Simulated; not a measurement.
Input for the program: U-CCSD(T)/6-31G on CH4 (SMILES C), a point of a bond scan (R = 1.198 Å).

Input:
```yaml
crystal:
  periodic: [false, false, false]
  atoms:
    - {symbol: C, position_ang: [0.00000000, 0.00000000, 0.00000000]}
    - {symbol: H, position_ang: [-0.78102489, -0.30075506, -0.85733185]}
    - {symbol: H, position_ang: [0.12630460, 1.08176828, 0.01282702]}
    - {symbol: H, position_ang: [-0.37572555, -0.33314761, 0.96653142]}
    - {symbol: H, position_ang: [0.95944358, -0.47520698, -0.19996584]}
basis:
  gaussian:
    orbitals: 6-31G
correlation: {method: ccsd_t, electrons: outside_noble_gas}
scf: {omitted_lower_state_checks: [cluster_reference]}
magnetization: {spin_polarized: true, initial_magnetization: 0}
```

The head of its log:

```
WARN dft: RAYON_NUM_THREADS=2 ignored (pool sized by the plan → 2); use --threads N
Functional definition: HF
these checks for a lower state are left out or cut short: cluster_reference
integrals: 0.00 GiB planned
255 factors; integrals over basis functions are off by at most 2.4e-4 eV
mean field: 0.04 GiB planned
mean field evaluation 1: about -1092.5611 eV, gradient 1.1e1 eV
mean field evaluation 2: about -1092.5554 eV, gradient 1.1e1 eV
mean field evaluation 4: about -1093.1613 eV, gradient 7.6e-1 eV
mean field evaluation 8: about -1093.1649 eV, gradient 1.9e-7 eV
mean field -1093.16493430 eV, -40.1730703618 hartree, gradient 2.1e-6 eV, S^2 0.000000; 0 other end points of the search recorded, 0 dependent functions left out
1 core orbitals not correlated
reference -1093.16493430 eV, -40.1730703618 hartree; 4, 4 occupied and 12, 12 virtual orbitals, 255 factors
```

**Question.** Predict the final total energy.

**Answer.** -40.2951 hartree (reference determinant -40.1731, T1 diagnostic 0.004).
